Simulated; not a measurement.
Program: an electronic-structure code.

Input:

```yaml
crystal:
  periodic: [false, false, false]
  atoms:
    - { symbol: C, position_ang: [-0.522037, 0.019354, -0.691357] }
    - { symbol: C, position_ang: [0.737748, 0.473327, 0.003885] }
    - { symbol: C, position_ang: [-0.186332, -0.507978, 0.68156] }
    - { symbol: H, position_ang: [-1.341676, 0.727049, -0.782331] }
    - { symbol: H, position_ang: [-0.427424, -0.654981, -1.538414] }
    - { symbol: H, position_ang: [0.77632, 1.490454, 0.384461] }
    - { symbol: H, position_ang: [1.691123, 0.10765, -0.367958] }
    - { symbol: H, position_ang: [0.138191, -1.541297, 0.768845] }
    - { symbol: H, position_ang: [-0.777314, -0.159878, 1.524409] }
basis:
  gaussian: { orbitals: "6-31G*" }
hamiltonian:
  xc: b3lyp
md:
  timestep: 0.5
  n_steps: 25
  ensemble: npt_langevin
  temperature: 1000.0
  initial_velocities: maxwell_boltzmann
  seed: 265651
  pressure: 1.0
scf:
  lower_state_search: "off"
```

Run as:

```bash
$ dft run input.yaml --threads 1 --pin off --max-ram 2048MiB --backend cpu --events-out ev --progress --plain --runs-dir out
```

Problem. Does this input run?

Solution. The input was rejected before any iteration.

```
Error: invalid value for `basis.gaussian`: such a run doesn't read md.pressure; remove what it names
```

The B3LYP/6-31G* dynamics run behind this (9 atoms in its input) lasted 0.03 s of wall time on one thread of Arm Neoverse V1. The host was shared with other jobs. The program was a development build.
